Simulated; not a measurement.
Input file for the program: R-RI-MP2/aug-cc-pV(T+d)Z on SiH4 (SMILES [SiH4]) with ghost functions, monomers drawn apart or pushed together. Files ending in .json are basis or fitting sets from the Basis Set Exchange.

Input:
```yaml
crystal:
  periodic: [false, false, false]
  atoms:
    - {symbol: Si, position_ang: [-0.02219163, -0.12477800, -0.06855816]}
    - {symbol: H, position_ang: [0.04119118, 1.22432503, 0.53590559]}
    - {symbol: H, position_ang: [0.28310070, -0.03283706, -1.51421110]}
    - {symbol: H, position_ang: [-1.38115579, -0.68414839, 0.11005087]}
    - {symbol: H, position_ang: [0.96689538, -1.00720420, 0.58927622]}
basis:
  gaussian:
    orbitals: aug-cc-pV_T+d_Z.json
    fitting: {mean_field: def2-universal-JKFIT, correlation: aug-cc-pVTZ-RIFIT.json}
    ghost_atoms:
      - {symbol: C, position_ang: [0.70486151, 0.28454008, 4.24957798]}
      - {symbol: N, position_ang: [-0.61113099, -0.26937373, 3.94090524]}
      - {symbol: H, position_ang: [1.25402170, -0.42259754, 4.87308530]}
      - {symbol: H, position_ang: [0.58114198, 1.19999981, 4.83009473]}
      - {symbol: H, position_ang: [1.32863008, 0.52010113, 3.37681232]}
      - {symbol: H, position_ang: [-0.53466794, -1.13510635, 3.42190612]}
      - {symbol: H, position_ang: [-1.15986251, 0.37232075, 3.38247813]}
magnetization: {spin_polarized: false}
correlation: {method: mp2, electrons: outside_noble_gas}
scf: {lower_state_search: off}
```

Problem. Give the final energy of this run.

Solution. -291.4096 hartree.
